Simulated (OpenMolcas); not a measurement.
# quartet SiH3O, step by step, part 2 of 2

OpenMolcas 26.06.

## (5) A single-point energy at SC-NEVPT2(3,3)/STO-3G (run 4)

Contents of geom.xyz:

```xyz
5

O     -1.416610     0.267850     0.690210
Si    -0.065850     0.007840     0.019870
H     -0.120650    -0.242400    -1.447490
H      0.685890    -1.159260     0.572930
H      0.917210     1.125960     0.164480
```

Contents of step4.input:

```
&GATEWAY
 BASLIB
 $CurrDir
 COORD
 geom.xyz
 BASIS
 STO-3G
 GROUP
 NoSym

&SEWARD

&RASSCF
 FILEORB
 $CurrDir/step2.RasOrb
 SPIN
 4
 NACTEL
 3 0 0
 INACTIVE
 11
 RAS2
 3
 ORBLISTING
 Nothing

&CASPT2
 SC-NEVPT2
 FROZEN
 6
```

The basis set STO-3G is read from a file made from the Basis Set Exchange's data (not shown).

Run with:

```
export MOLCAS_MEM=1860
pymolcas step4.input > step4.log
```

Log:

```text
--- Start Module: gateway ---

                                              &GATEWAY

                       available to each process: 1.9 GB of memory, 1 thread

 Basis Set     1 Label: O.STO-3G
 Basis set is read from library:.
 basistype.tbl is not found

 Basis Set     2 Label: SI.STO-3G
 Basis set is read from library:.
 basistype.tbl is not found

 Basis Set     3 Label: H.STO-3G
 Basis set is read from library:.
 basistype.tbl is not found

++    Symmetry information:
      ---------------------

                    Character Table for C1

                             E
                    a        1  x, y, xy, Rz, z, xz, Ry, yz, Rx, I
--

++    Basis set information:
      ----------------------

      Basis set label: O.STO-3G.........

      Electronic valence basis set:
      ------------------
      Associated Effective Charge   8.000000 au
      Associated Actual Charge      8.000000 au
      Nuclear Model: Point charge

      Shell  nPrim  nBasis  Cartesian Spherical Contaminant
         s       6       2        X
         p       3       1        X

      Basis set label: SI.STO-3G.........

      Electronic valence basis set:
      ------------------
      Associated Effective Charge  14.000000 au
      Associated Actual Charge     14.000000 au
      Nuclear Model: Point charge

      Shell  nPrim  nBasis  Cartesian Spherical Contaminant
         s       9       3        X
         p       6       2        X

      Basis set label: H.STO-3G.........

      Electronic valence basis set:
      ------------------
      Associated Effective Charge   1.000000 au
      Associated Actual Charge      1.000000 au
      Nuclear Model: Point charge

      Shell  nPrim  nBasis  Cartesian Spherical Contaminant
         s       3       1        X
--

++    Molecular structure info:
      -------------------------

                    ************************************************
                    **** Cartesian Coordinates / bohr, angstrom ****
                    ************************************************

     Center  Label                x              y              z                     x              y              z
        1      O1              -2.677005       0.506163       1.304308             -1.416610       0.267850       0.690210
        2      SI2             -0.124438       0.014815       0.037549             -0.065850       0.007840       0.019870
        3      H3              -0.227995      -0.458070      -2.735360             -0.120650      -0.242400      -1.447490
        4      H4               1.296144      -2.190684       1.082681              0.685890      -1.159260       0.572930
        5      H5               1.733276       2.127756       0.310822              0.917210       1.125960       0.164480

                    ***************************************
                    *    InterNuclear Distances / bohr    *
                    ***************************************

               1 O1            2 SI2           3 H3            4 H4            5 H5
    1 O1       0.000000
    2 SI2      2.891660        0.000000
    3 H3       4.821442        2.814847        0.000000
    4 H4       4.807080        2.823930        4.461209        0.000000
    5 H5       4.802828        2.826712        4.451101        4.408602        0.000000

                    *******************************************
                    *    InterNuclear Distances / angstrom    *
                    *******************************************

               1 O1            2 SI2           3 H3            4 H4            5 H5
    1 O1       0.000000
    2 SI2      1.530200        0.000000
    3 H3       2.551397        1.489553        0.000000
    4 H4       2.543797        1.494360        2.360770        0.000000
    5 H5       2.541547        1.495831        2.355421        2.332932        0.000000

                    **************************************
                    *    Valence Bond Angles / degree    *
                    **************************************
                          Atom centers                 Phi
                      1 O1       2 SI2      3 H3       115.32
                      1 O1       2 SI2      4 H4       114.50
                      1 O1       2 SI2      5 H5       114.25
                      3 H3       2 SI2      4 H4       104.59
                      3 H3       2 SI2      5 H5       104.18
                      4 H4       2 SI2      5 H5       102.56
--

            Nuclear Potential Energy             59.28088673 au

--- Stop Module: gateway /rc=_RC_ALL_IS_WELL_ ---

--- Start Module: seward ---

                                              &SEWARD

                       available to each process: 1.9 GB of memory, 1 thread

               SEWARD will generate:
                  Multipole Moment integrals up to order  2
                  Kinetic Energy integrals
                  Nuclear Attraction integrals (point charge)
                  One-Electron Hamiltonian integrals
                  Velocity integrals
                  Orbital angular momentum around ( -0.9251   0.1699   0.4375 )
                  Velocity quadrupole around ( -0.9251   0.1699   0.4375 )
                  Two-Electron Repulsion integrals

                   Integrals are discarded if absolute value <: 1.00E-14
                   Integral cutoff threshold is set to       <: 1.00E-16

            Nuclear Potential Energy             59.28088673 au

      Basis set specifications :
      Symmetry species         a
      Basis functions           17

--- Stop Module: seward /rc=_RC_ALL_IS_WELL_ ---

--- Start Module: rasscf ---

                                              &RASSCF

                       available to each process: 1.9 GB of memory, 1 thread

      Header of the ONEINT file:
      --------------------------

      OrdInt status: non-squared

      Cartesian coordinates in angstrom:
      -----------------------------------------------------
      No.  Label        X            Y            Z
      -----------------------------------------------------
       1   O1        -1.41661000   0.26785000   0.69021000
       2   SI2       -0.06585000   0.00784000   0.01987000
       3   H3        -0.12065000  -0.24240000  -1.44749000
       4   H4         0.68589000  -1.15926000   0.57293000
       5   H5         0.91721000   1.12596000   0.16448000
      -----------------------------------------------------
      Nuclear repulsion energy =   59.28088673

++    Wave function specifications:
      -----------------------------

      Number of closed shell electrons          22
      Number of electrons in active shells       3
      Max number of holes in RAS1 space          0
      Max nr of electrons in RAS3 space          0
      Number of inactive orbitals               11
      Number of active orbitals                  3
      Number of secondary orbitals               3
      Spin quantum number                      1.5
      State symmetry                             1
--

++    Orbital specifications:
      -----------------------

      Symmetry species                           1
                                                 a
      Frozen orbitals                            0
      Inactive orbitals                         11
      Active orbitals                            3
      RAS1 orbitals                              0
      RAS2 orbitals                              3
      RAS3 orbitals                              0
      Secondary orbitals                         3
      Deleted orbitals                           0
      Number of basis functions                 17
--

++    CI expansion specifications:
      ----------------------------

      Number of CSFs                             1
      Number of determinants                     1
      Number of root(s) required                 1
      Root chosen for geometry opt.              1
      CI root used                               1

      highest root included in the CI            1
      max. size of the explicit Hamiltonian      1
--

++    Optimization specifications:
      ----------------------------

      RASSCF algorithm: Conventional
      Maximum number of macro iterations       200
      Maximum number of SX iterations          100
      Threshold for RASSCF energy            1.000E-08
      Threshold for max MO rotation          1.000E-01
      Threshold for max BLB element          1.000E-04
      Level shift parameter                  5.000E-01
      Make Quasi-Newton update
--

      The MO-coefficients are taken from the file:
      step2.RasOrb
      Title: RASSCF average (pseudo-natural) orbitals

      Total molecular charge    0.00

      ************************************************************************************************************************
      *                                            Wave function control section                                             *
      ************************************************************************************************************************

                                         RASSCF iterations: Energy and convergence statistics
                                         ----------------------------------------------------

          iter iter root      energy       change     param      element    value   shift minimum  type update hh:mm:ss
 Nr of preliminary CI iterations:   1
        1   1    3    1  -360.74596127    0.00E+00  -5.67E-06    8  14 1 -7.86E-06   0.36   0.00    SX    NO    0:00:00
        2   1    3    1  -360.74596127   -1.86E-10  -2.80E-06    8  14 1 -3.87E-06   0.36   0.00    SX    NO    0:00:00
        3   1    2    1  -360.74596127   -4.40E-11  -1.42E-06    8  14 1 -1.92E-06   0.36   0.00    SX    NO    0:00:00
        4   1    2    1  -360.74596127   -1.27E-11  -7.18E-07    8  14 1 -9.65E-07   0.36   0.00    SX    NO    0:00:00
      Convergence after  4 iterations
        5   1    2    1  -360.74596127   -2.05E-12  -7.18E-07    8  14 1 -4.80E-07   0.36   0.00    SX    NO    0:00:00

      ************************************************************************************************************************
                                                      Wave function printout:
                       occupation of active orbitals, and spin coupling of open shells (u,d: Spin up or down)
      ************************************************************************************************************************

      Note: transformation to natural orbitals
      has been made, which may change the order of the CSFs.

      printout of CI-coefficients larger than  0.05 for root  1
      energy=    -360.745961
      conf/sym  111     Coeff  Weight
             1  uuu   1.00000 1.00000

      Natural orbitals and occupation numbers for root  1
      sym 1:   1.000000   1.000000   1.000000

      ************************************************************************************************************************
      *                                                    Final results                                                     *
      ************************************************************************************************************************

++    Final optimization conditions:
      ------------------------------

      Average CI energy                            -360.74596127
      RASSCF energy for state  1                   -360.74596127
      Super-CI energy                                -0.00000000
      RASSCF energy change                           -0.00000000
      Max change in MO coefficients              -7.243E-07
      Max non-diagonal density matrix element    -7.178E-07
      Maximum BLB matrix element                 -4.800E-07
      (orbital pair   8,  14 in symmetry   1)
      Norm of electronic gradient            8.240E-07
--

      Final state energy(ies):
      ------------------------

::    RASSCF root number  1 Total energy:   -360.74596127
      Von Neumann Entropy (Root   1) =  1.50000

      Mulliken population analysis for root number:  1
      -----------------------------------------------

++    Molecular charges:
      ------------------

      Mulliken charges per centre
      ---------------------------

                O1      SI2     H3      H4      H5
      Total    7.8338 13.6145  1.1862  1.1832  1.1823

      N-E      0.1662  0.3855 -0.1862 -0.1832 -0.1823

      Total electronic charge=   25.000000

      Total            charge=   -0.000000
--

      Expectation values of various properties for root number:  1
      -----------------------------------------------------------

++    Molecular properties:
      ---------------------

      Charge (e):
                      =   -0.0000
      Dipole Moment (debye):
      Origin of the operator (angstrom)=   -0.4896    0.0899    0.2315
                   X= -2.2400E+00               Y=  4.5685E-01               Z=  1.1724E+00           Total=  2.5692E+00
      Quadrupole Moment (debye*angstrom):
      Origin of the operator (angstrom)=   -0.4896    0.0899    0.2315
                  XX= -1.8704E+01              XY=  3.4263E-02              XZ=  4.9434E-02              YY= -1.8556E+01
                  YZ= -2.2590E-02              ZZ= -1.8681E+01
      In traceless form (debye*angstrom)
                  XX= -8.5544E-02              XY=  5.1395E-02              XZ=  7.4151E-02              YY=  1.3698E-01
                  YZ= -3.3886E-02              ZZ= -5.1432E-02
--

      Mulliken spin population analysis for root number:  1
      ---------------------------------------------------

++    Molecular charges:
      ------------------

      Mulliken spin population per centre
      ---------------------------

                O1      SI2     H3      H4      H5
      Total    2.1000  0.7100  0.0697  0.0614  0.0590

      Total electronic spin=    3.000000
--

      Average orbitals are written to the RASORB file
      Natural orbitals for root   1 are written to the RASORB.1 file
      Spin density orbitals for root   1 are written to the SPDORB.1 file

--- Stop Module: rasscf /rc=_RC_ALL_IS_WELL_ ---

--- Start Module: caspt2 ---

                                              &CASPT2

                       available to each process: 1.9 GB of memory, 1 thread

 ###############################################################################
 ###    WARNING: User changed nr of frozen orbitals.                         ###
 ###############################################################################

++    Wave function specifications:
      -----------------------------

      Number of closed shell electrons          10
      Number of electrons in active shells       3
      Max number of holes in RAS1 space          0
      Max number of electrons in RAS3 space      0
      Number of inactive orbitals                5
      Number of active orbitals                  3
      Number of secondary orbitals               3
      Spin quantum number                      1.5
      State symmetry                             1
      Number of CSFs                             1
      Number of CASSCF root(s) available         1
      NEVPT2 state passed to geometry opt.       1
      A file JOBMIX will be created
      This is a high spin open shell RHF reference function
--

++    Orbital specifications:
      -----------------------

      Symmetry species                           1
                                                 a
      Frozen orbitals                            6
      Inactive orbitals                          5
      Active orbitals                            3
      Secondary orbitals                         3
      Deleted orbitals                           0
      Number of basis functions                 17
--

++    NEVPT2 specifications:
      ----------------------

      Type of calculation                        SS-NEVPT2
      Internal contraction for energies          partially and strongly contracted
                                                 (PC-NEVPT2 and SC-NEVPT2)
      Denominator threshold for SC-NEVPT2        1.00E-09
      Fock operator                              state-specific
      0th-order Hamiltonian                      DYALL
      IPEA shift                                 0.00
      Real shift                                 0.00
      Imaginary shift                            0.00
      The input orbitals will be transformed to quasi-canonical
--

--------------------------------------------------------------------------------
 Estimated memory requirements:
  POLY3 :                   250087
  RHS:                      250953
  SIGMA :                   251080
  PRPCTL:                        0
 Available workspace:    232491943

++ NEVPT2 computation for group   1

********************************************************************************
 Multi-State initialization phase begins for group   1
--------------------------------------------------------------------------------
********************************************************************************
 Compute H0 matrices for state    1
--------------------------------------------------------------------------------
--------------------------------------------------------------------------------
 H0 matrices have been computed.

********************************************************************************
  NEVPT2 EQUATION SOLUTION
--------------------------------------------------------------------------------
 ###############################################################################
 ###    Location: AixRd                                                      ###
 ###    File: LUCIEX                                                         ###
 ###    Premature abort while reading buffer from disk                       ###
 ###    End of file reached                                                  ###
 ###############################################################################

--- Stop Module: caspt2 /rc=-6 ---

.########################.
.# Non-zero return code #.
.########################.

    Timing: Wall=1.53 User=1.14 System=0.39
```

Wall time 1.8 s (1 thread of Arm Neoverse V1, shared host); peak memory 0.37 GiB.

The program stopped with an error.

## (6) The energy at MRCI(3,3)/STO-3G (run 5)

geom.xyz is that of step 5.

Contents of step5.input:

```
&GATEWAY
 BasLib
 $CurrDir
 Coord
 geom.xyz
 Basis
 STO-3G
 Group
 NoSym

&SEWARD

&RASSCF
 FileOrb
 $CurrDir/step2.RasOrb
 Spin
 4
 Nactel
 3 0 0
 Inactive
 11
 Ras2
 3
 OrbListing
 Nothing

&MOTRA
 LumOrb
 Frozen
 6

&GUGA
 Electrons
 13
 Spin
 4
 Inactive
 5
 Active
 3
 CIAll
 1

&MRCI
 SDCI
```

The basis set STO-3G is read from a file made from the Basis Set Exchange's data (not shown).

Run with:

```
export MOLCAS_MEM=1860
pymolcas step5.input > step5.log
```

Log (excerpt; [...] marks lines left out):

```text
--- Start Module: gateway ---
[...]
--- Stop Module: gateway /rc=_RC_ALL_IS_WELL_ ---
[...]
      Basis functions           17
[...]
      Number of active orbitals                  3
[...]
      Spin quantum number                      1.5
[...]
      Active orbitals                            3
[...]
      Number of CSFs                             1
[...]
      Number of root(s) required                 1
[...]
      Convergence after  4 iterations
[...]
      printout of CI-coefficients larger than  0.05 for root  1
      energy=    -360.745961
      conf/sym  111     Coeff  Weight
             1  uuu   1.00000 1.00000
      Natural orbitals and occupation numbers for root  1
      sym 1:   1.000000   1.000000   1.000000
      ************************************************************************************************************************
      *                                                    Final results                                                     *
[...]
::    RASSCF root number  1 Total energy:   -360.74596127
[...]
      Dipole Moment (debye):
      Origin of the operator (angstrom)=   -0.4896    0.0899    0.2315
                   X= -2.2400E+00               Y=  4.5685E-01               Z=  1.1724E+00           Total=  2.5692E+00
      Quadrupole Moment (debye*angstrom):
[...]
      *** WARNING: Default frozen orbitals is overwritten by user input.
      *** Default values:   3
[...]
--- Start Module: guga ---
[...]
--- Stop Module: guga /rc=_RC_ALL_IS_WELL_ ---
--- Start Module: mrci ---
[...]
       (But an ACPF correction will be computed)
       USE THE DEFAULT ACPF G-VALUE GFAC=  0.15384615384615385
[...]
                      CI ENERGY:  -360.82124839
[...]
                ACPF CORRECTION:    -0.00951537
[...]
      Total electronic charge=   25.000000
      Total            charge=   -0.000000
[...]
     ACPF CORRECTION:     -0.00951537
[...]
  CI State   1     Total energy:   -360.82124839     QDav:     -0.01150994     QACPF:     -0.00951537
[...]
--- Stop Module: mrci /rc=_RC_ALL_IS_WELL_ ---
[...]
```

It took 1.9 s on 1 thread of Arm Neoverse V1, shared host; peak memory 0.37 GiB.

## (7) What came out

What follows sums up all 2 parts.

| quantity | value |
| --- | --- |
| run 1, UHF/STO-3G: total energy | -360.74809 Eh |
| run 1, UHF/STO-3G: dipole moment | 2.48 D |
| run 1, UHF/STO-3G: ⟨S²⟩ | 3.763 |
| run 2, CASSCF(3,3)/STO-3G: total energy | -360.74596 Eh |
| run 2, CASSCF(3,3)/STO-3G: dipole moment (CASSCF density) | 2.57 D |
| run 3, CASPT2(3,3)/STO-3G: total energy | -360.79225 Eh |
| run 3, CASPT2(3,3)/STO-3G: dipole moment (CASSCF density) | 2.57 D |
| run 5, MRCI(3,3)/STO-3G: total energy | -360.82125 Eh |
| run 5, MRCI(3,3)/STO-3G: dipole moment (CASSCF density) | 2.57 D |
| run 4, SC-NEVPT2(3,3)/STO-3G | no result (crashed) |

What this shows: Mulliken charges (run 2, CASSCF(3,3)/STO-3G) run from -0.19 on H3 to +0.39 on Si2. 1 of the 5 runs did not end normally.
